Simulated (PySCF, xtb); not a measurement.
Acid–base and redox partners of C=CC#N. Gas-phase values, no solvent. One relaxed conformer stands for each flexible species; it need not be the lowest. Strings in code marks are SMILES.

Quantity: bond dissociation enthalpy (X–H) at 298 K, in eV. Thermal and zero-point terms are GFN2-xTB rigid-rotor harmonic values (xtb).

Level 1: PBE-D3(BJ)/def2-TZVP // r2SCAN-D4/def2-TZVP (PySCF)
Level 2: B3LYP/3-21G // r2SCAN-D4/def2-TZVP (PySCF)
Level 3: M06-2X/6-31G* // r2SCAN-D4/def2-TZVP (PySCF)
Level 4: PBE/6-31G* // r2SCAN-D4/def2-TZVP (PySCF)

| species | level 2 | level 3 | level 4 |
|---|---|---|---|
| H atom removed from C1: `[H]/[C]=C/C#N` | 4.91 | 4.88 | 4.79 |
| H atom removed from C2: `C=[C]C#N` | 4.36 | 4.59 | 4.21 |

What does level 1 give for each?


- H atom removed from C1: `[H]/[C]=C/C#N`: 4.76
- H atom removed from C2: `C=[C]C#N`: 4.22
